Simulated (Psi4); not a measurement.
# CH5Al (AlH2Me): CEPA(0)/cc-pVDZ-F12, part 2 of 2

Psi4 1.11.

## Step 3: The distorted shape, same level

Contents of calc.py:

```python
import psi4

psi4.set_memory(1600000000)
psi4.set_num_threads(1)
psi4.set_output_file('output.dat', False)

molecule = psi4.geometry("""
0 1
Al
H 1 1.790047
H 1 1.637653 2 99.76509
C 1 1.956893 3 135.75448 2 -158.95988
H 4 0.964664 1 119.42122 3 68.36109
H 4 1.092967 5 104.03033 1 105.00665
H 4 1.025437 5 109.95069 6 135.70525
units angstrom
no_reorient
no_com
""")

psi4.set_options({
    'basis': 'cc-pVDZ-F12',
    'reference': 'rhf',
    'scf_type': 'pk',
    'freeze_core': True,
})

energy_value = psi4.energy('cepa(0)', molecule=molecule)
print('E =', round(energy_value, 9))
for k, v in sorted(psi4.core.scalar_variables().items()):
    print(f'{k:45s} {v:18.10f}')
```

The run is started by

```
python calc.py
```

output.dat:

```text
Psi4 1.11 release

   => Loading Basis Set <=

    Name: CC-PVDZ-F12
    Role: ORBITAL
    Keyword: BASIS

         ---------------------------------------------------------
                                   SCF
                              RHF Reference
                        1 Threads,   1525 MiB Core
         ---------------------------------------------------------

  ==> Geometry <==

    Molecular point group: c1
    Full point group: C1

    Geometry (in Angstrom), charge = 0, multiplicity = 1:

       Center              X                  Y                   Z               Mass
    ------------   -----------------  -----------------  -----------------  -----------------
         AL          -0.170207228202     0.521895839321     0.326279111584    26.981538530000
         H           -0.170207228202     0.521895839321     2.116326111584     1.007825032230
         H           -0.170207228202     2.135821578169     0.048518319010     1.007825032230
         C            0.319997841588    -1.075769624171    -0.691853625228    12.000000000000
         H            1.247356830599    -1.237167170739    -0.902881515231     1.007825032230
         H           -0.112272413869    -0.739204389671    -1.637603662110     1.007825032230
         H           -0.048033626945    -1.844560869351    -0.121736180773     1.007825032230

  Running in c1 symmetry.

  Rotational constants: A =      2.57426  B =      0.36125  C =      0.33253 [cm^-1]
  Rotational constants: A =  77174.35498  B =  10829.96936  C =   9968.90189 [MHz]
  Nuclear repulsion =   50.829465468892444

  Charge       = 0
  Multiplicity = 1
  Electrons    = 24
  Nalpha       = 12
  Nbeta        = 12

  ==> Algorithm <==

  SCF Algorithm Type is PK.
  DIIS enabled.
  MOM disabled.
  Fractional occupation disabled.
  Guess Type is SAD.
  Energy threshold   = 1.00e-08
  Density threshold  = 1.00e-08
  Integral threshold = 1.00e-12

  ==> Primary Basis <==

  Basis Set: CC-PVDZ-F12
    Blend: CC-PVDZ-F12
    Number of shells: 52
    Number of basis functions: 114
    Number of Cartesian functions: 119
    Spherical Harmonics?: true
    Max angular momentum: 2

  ==> Integral Setup <==

  Using in-core PK algorithm.
   Calculation information:
      Number of atoms:                   7
      Number of AO shells:              52
      Number of primitives:            127
      Number of atomic orbitals:       119
      Number of basis functions:       114

      Integral cutoff                 1.00e-12
      Number of threads:                 1

  Performing in-core PK
  Using 42974580 doubles for integral storage.
  We computed 920068 shell quartets total.
  Whereas there are 950131 unique shell quartets.

  ==> DiskJK: Disk-Based J/K Matrices <==

    J tasked:                  Yes
    K tasked:                  Yes
    wK tasked:                  No
    Memory [MiB]:             1144
    Schwarz Cutoff:          1E-12

  Minimum eigenvalue in the overlap matrix is 5.5542296056E-04.
  Reciprocal condition number of the overlap matrix is 6.6778334151E-05.
    Using symmetric orthogonalization.

  ==> Pre-Iterations <==

  SCF Guess: Superposition of Atomic Densities via on-the-fly atomic UHF (no occupation information).

   -------------------------
    Irrep   Nso     Nmo
   -------------------------
     A        114     114
   -------------------------
    Total     114     114
   -------------------------

  ==> Iterations <==

                        Total Energy        Delta E     RMS |[F,P]|

   @RHF iter SAD:  -281.88447549512250   -2.81884e+02   0.00000e+00
   @RHF iter   1:  -282.55643556883780   -6.71960e-01   3.91489e-03 ADIIS/DIIS
   @RHF iter   2:  -282.64042046284197   -8.39849e-02   1.75849e-03 ADIIS/DIIS
   @RHF iter   3:  -282.66053375375679   -2.01133e-02   2.37695e-04 ADIIS/DIIS
   @RHF iter   4:  -282.66153266281196   -9.98909e-04   5.46771e-05 DIIS
   @RHF iter   5:  -282.66159211790909   -5.94551e-05   1.31909e-05 DIIS
   @RHF iter   6:  -282.66159616430002   -4.04639e-06   2.95819e-06 DIIS
   @RHF iter   7:  -282.66159638598981   -2.21690e-07   5.95138e-07 DIIS
   @RHF iter   8:  -282.66159639524358   -9.25377e-09   1.59692e-07 DIIS
   @RHF iter   9:  -282.66159639603899   -7.95410e-10   3.81456e-08 DIIS
   @RHF iter  10:  -282.66159639608782   -4.88285e-11   1.00741e-08 DIIS
   @RHF iter  11:  -282.66159639609174   -3.92220e-12   2.65457e-09 DIIS
  Energy and wave function converged.

  ==> Post-Iterations <==

    Orbital Energies [Eh]
    ---------------------

    Doubly Occupied:

       1A    -58.480904     2A    -11.188386     3A     -4.893290
       4A     -3.209070     5A     -3.205812     6A     -3.205001
       7A     -0.961467     8A     -0.604797     9A     -0.582485
      10A     -0.522145    11A     -0.407762    12A     -0.376888

    Virtual:

      13A      0.016714    14A      0.030514    15A      0.039921
      16A      0.049680    17A      0.062813    18A      0.098914
      19A      0.102892    20A      0.107912    21A      0.126965
      22A      0.166284    23A      0.179475    24A      0.197519
      25A      0.230492    26A      0.243284    27A      0.309279
      28A      0.310455    29A      0.336305    30A      0.339310
      31A      0.350983    32A      0.375807    33A      0.397236
      34A      0.416654    35A      0.420877    36A      0.475985
      37A      0.494430    38A      0.512633    39A      0.566509
      40A      0.612527    41A      0.640245    42A      0.650806
      43A      0.699087    44A      0.722364    45A      0.750106
      46A      0.761986    47A      0.785122    48A      0.826249
      49A      0.852751    50A      0.883399    51A      0.947595
      52A      0.950887    53A      0.995452    54A      1.040783
      55A      1.057172    56A      1.068491    57A      1.079082
      58A      1.096030    59A      1.116196    60A      1.141280
      61A      1.166291    62A      1.198681    63A      1.208557
      64A      1.261282    65A      1.273365    66A      1.313206
      67A      1.351360    68A      1.364528    69A      1.396147
      70A      1.411694    71A      1.480154    72A      1.549381
      73A      1.798231    74A      2.365853    75A      2.562726
      76A      2.608016    77A      2.721954    78A      2.860617
      79A      2.911325    80A      2.926462    81A      2.961914
      82A      3.003088    83A      3.020186    84A      3.122045
      85A      3.136476    86A      3.152051    87A      3.157544
      88A      3.194119    89A      3.217677    90A      3.237835
      91A      3.250300    92A      3.309828    93A      3.370056
      94A      3.409559    95A      3.419304    96A      3.468924
      97A      3.562576    98A      3.710130    99A      3.875630
     100A      4.193546   101A      4.415517   102A      4.458065
     103A      4.483616   104A      4.517920   105A      4.667500
     106A      4.733453   107A      4.823614   108A      8.890897
     109A      9.728948   110A      9.972866   111A     10.085424
     112A     17.712498   113A     17.754856   114A     17.820320

    Final Occupation by Irrep:
              A
    DOCC [    12 ]
    NA   [    12 ]
    NB   [    12 ]

  @RHF Final Energy:  -282.66159639609174

   => Energetics <=

    Nuclear Repulsion Energy =             50.8294654688924439
    One-Electron Energy =                -491.7061093859150560
    Two-Electron Energy =                 158.2150475209308809
    Total Energy =                       -282.6615963960916815

Computation Completed

Properties will be evaluated at   0.000000,   0.000000,   0.000000 [a0]

Properties computed using the SCF density matrix

 Multipole Moments:

 ------------------------------------------------------------------------------------
     Multipole            Electronic (a.u.)      Nuclear  (a.u.)        Total (a.u.)
 ------------------------------------------------------------------------------------

 L = 1.  Multiply by 2.5417464519 to convert [e a0] to [Debye]
 Dipole X            :         -1.0874014            0.8578023           -0.2295992
 Dipole Y            :          1.1480407           -1.5744950           -0.4264543
 Dipole Z            :          0.0470654           -0.7688733           -0.7218079
 Magnitude           :                                                    0.8692443

 ------------------------------------------------------------------------------------

	total time  =          3 seconds =       0.05 minutes
 MINTS: Wrapper to libmints.

   Calculation information:
      Number of threads:                 1
      Number of atoms:                   7
      Number of AO shells:              52
      Number of SO shells:              52
      Number of primitives:            127
      Number of atomic orbitals:       119
      Number of basis functions:       114

      Number of irreps:                  1
      Integral cutoff                 1.00e-12
      Number of functions per irrep: [ 114 ]

 OEINTS: Overlap, kinetic, potential, dipole, and quadrupole integrals
         stored in file 35.

      Computing two-electron integrals...done
      Computed 19698337 non-zero two-electron integrals.
        Stored in file 33.

        ==> Transform all two-electron integrals <==

	Presorting SO-basis two-electron integrals.
	Sorting File: SO Ints (nn|nn) nbuckets = 1
	Constructing frozen core operators
	Starting first half-transformation.
	Sorting half-transformed integrals.
	First half integral transformation complete.
	Starting second half-transformation.
	Two-electron integral transformation complete.

	total time  =          5 seconds =       0.08 minutes

        **********************************************************
        *                                                        *
        *                   CCSD Integral Sort                   *
        *                                                        *
        **********************************************************

        CC integral sort will use                   1263.15 mb

        Number of (ab|cd) temporary files:                2
        Number of (ab|ci) temporary files:                3
        Starting temporary file number:                 270

        Initial sort........done.

        Sort (IJ|KL)........done.
        Sort (IJ|KA) 1/2....done.
        Sort (IJ|KA) 2/2....done.
        Sort (IA|JB)........done.
        Sort (IJ|AB)........done.
        Sort (IA|BC) 1/3....done.
        Sort (IA|BC) 2/3....done.
        Sort (IA|BC) 3/3....done.
        Sort (AB|CD) 1/2....done.
        Sort (AB|CD) 2/2....done.

	total time  =          3 seconds =       0.05 minutes

        *******************************************************
        *                                                     *
        *                       CEPA(0)                       *
        *        Coupled Electron Pair Approximation          *
        *                  (Linearized CCSD)                  *
        *                                                     *
        *                                                     *
        *******************************************************

  ==> Input parameters <==

        Freeze core orbitals?                 yes
        Use frozen natural orbitals?           no
        r_convergence:                  1.000e-07
        e_convergence:                  1.000e-06
        Number of DIIS vectors:                 8
        Number of frozen core orbitals:         6
        Number of active occupied orbitals:     6
        Number of active virtual orbitals:    102
        Number of frozen virtual orbitals:      0

  ==> Memory <==

        available memory =                           1525.88 mb
        minimum memory requirements for QCISD =         8.75 mb
        (T) algorithm:                                  5.90 mb (low-memory)
        memory requirements for QCISD(T) =              5.90 mb

  ==> Define tiling <==

        v(ab,cd) diagrams will be evaluated in   1 blocks.
        v(ab,ci) diagrams will be evaluated in   1 blocks over ov2.
        v(ab,ci) diagrams will be evaluated in   1 blocks over ov.

  Allocate cpu memory (   219.28 mb).....done.
  Initialize cpu memory..................done.

  Begin CEPA(0) iterations

   Iter  DIIS          Energy       d(Energy)          |d(T)|     time
      0   0 1   -0.2506258733   -0.2506258733    0.2791366680        0
      1   1 1   -0.2798604816   -0.0292346083    0.0633844783        1
      2   2 1   -0.2925695281   -0.0127090466    0.0250358444        0
      3   3 1   -0.2946482227   -0.0020786946    0.0072979350        0
      4   4 1   -0.2948117640   -0.0001635412    0.0033378675        0
      5   5 1   -0.2948502802   -0.0000385162    0.0011067157        0
      6   6 1   -0.2948542554   -0.0000039752    0.0004699497        1
      7   7 1   -0.2948549417   -0.0000006863    0.0002409846        0
      8   8 1   -0.2948551407   -0.0000001990    0.0001293466        0
      9   8 2   -0.2948552017   -0.0000000609    0.0000683779        0
     10   8 3   -0.2948552209   -0.0000000193    0.0000314988        1
     11   8 4   -0.2948552248   -0.0000000039    0.0000131307        0
     12   8 5   -0.2948552255   -0.0000000006    0.0000055090        0
     13   8 6   -0.2948552256   -0.0000000001    0.0000024074        0
     14   8 7   -0.2948552256   -0.0000000000    0.0000010105        1
     15   8 8   -0.2948552256   -0.0000000000    0.0000004326        0
     16   8 1   -0.2948552256   -0.0000000000    0.0000002130        0
     17   8 2   -0.2948552256   -0.0000000000    0.0000000998        0

  CEPA(0) iterations converged!

  CEPA(0) variational energy:      -0.294855225622
  CEPA(0) transition energy:       -0.294855223115

        OS SCS-MP2 correlation energy:          -0.247192665142
        SS SCS-MP2 correlation energy:          -0.014877328564
        SCS-MP2 correlation energy:             -0.262069993706
      * SCS-MP2 total energy:                 -282.923666389798

        OS MP2 correlation energy:              -0.205993887619
        SS MP2 correlation energy:              -0.044631985692
        MP2 correlation energy:                 -0.250625873310
      * MP2 total energy:                     -282.912222269402

        OS CEPA(0) correlation energy:          -0.250205708747
        SS CEPA(0) correlation energy:          -0.044649514367
        CEPA(0) correlation energy:             -0.294855225622
      * CEPA(0) total energy:                 -282.956451621714

  Total time for CEPA(0) iterations:       2.91 s (user)
                                        0.72 s (system)
                                           4 s (total)

  Time per iteration:                   0.17 s (user)
                                        0.04 s (system)
                                        0.24 s (total)

	total time  =          4 seconds =       0.07 minutes
```

Standard output:

```text
E = -282.956451622
CEPA(0) CORRELATION ENERGY                         -0.2948552256
CEPA(0) DOUBLES ENERGY                             -0.2948552231
CEPA(0) OPPOSITE-SPIN CORRELATION ENERGY           -0.2502057087
CEPA(0) SAME-SPIN CORRELATION ENERGY               -0.0446495144
CEPA(0) SINGLES ENERGY                              0.0000000000
CEPA(0) TOTAL ENERGY                             -282.9564516217
CURRENT CORRELATION ENERGY                         -0.2948552256
CURRENT ENERGY                                   -282.9564516217
CURRENT REFERENCE ENERGY                         -282.6615963961
DD SOLVATION ENERGY                                 0.0000000000
HF KINETIC ENERGY                                 282.8004297741
HF POTENTIAL ENERGY                              -565.4620261702
HF TOTAL ENERGY                                  -282.6615963961
HF VIRIAL RATIO                                     1.9995090765
LCCSD CORRELATION ENERGY                           -0.2948552256
LCCSD DOUBLES ENERGY                               -0.2948552231
LCCSD OPPOSITE-SPIN CORRELATION ENERGY             -0.2502057087
LCCSD SAME-SPIN CORRELATION ENERGY                 -0.0446495144
LCCSD SINGLES ENERGY                                0.0000000000
LCCSD TOTAL ENERGY                               -282.9564516217
MP2 CORRELATION ENERGY                             -0.2506258733
MP2 DOUBLES ENERGY                                 -0.2506258733
MP2 OPPOSITE-SPIN CORRELATION ENERGY               -0.2059938876
MP2 SAME-SPIN CORRELATION ENERGY                   -0.0446319857
MP2 SINGLES ENERGY                                  0.0000000000
MP2 TOTAL ENERGY                                 -282.9122222694
NUCLEAR REPULSION ENERGY                           50.8294654689
ONE-ELECTRON ENERGY                              -491.7061093859
PCM POLARIZATION ENERGY                             0.0000000000
PE ENERGY                                           0.0000000000
SCF ITERATION ENERGY                             -282.6615963961
SCF ITERATIONS                                     11.0000000000
SCF TOTAL ENERGY                                 -282.6615963961
TWO-ELECTRON ENERGY                               158.2150475209
```

Run time: 18 s. Hardware: 1 thread of AMD EPYC 9R45 (Zen 5), shared host; peak memory 1.4 GiB.

## Step 4: What came out

This closing draws on all 2 parts.

Level: CEPA(0)/cc-pVDZ-F12, 6 core orbitals frozen.

```
                                                    quantity          value
                                   first shape: total energy  -282.99862 Eh
            first shape: HOMO energy (Hartree–Fock orbitals)      -11.26 eV
            first shape: LUMO energy (Hartree–Fock orbitals)        0.61 eV
          first shape: HOMO–LUMO gap (Hartree–Fock orbitals)       11.87 eV
    first shape: correlation energy (6 core orbitals frozen)     -293.2 mEh
                               distorted shape: total energy  -282.95645 Eh
        distorted shape: HOMO energy (Hartree–Fock orbitals)      -10.26 eV
        distorted shape: LUMO energy (Hartree–Fock orbitals)        0.45 eV
      distorted shape: HOMO–LUMO gap (Hartree–Fock orbitals)       10.71 eV
distorted shape: correlation energy (6 core orbitals frozen)     -294.9 mEh
                      energy change with the atoms displaced       1.148 eV
```

What this shows: With the atoms displaced the energy rises by 1.15 eV (26 kcal/mol). The first shape isn't relaxed at this level, so the change isn't measured from a minimum.
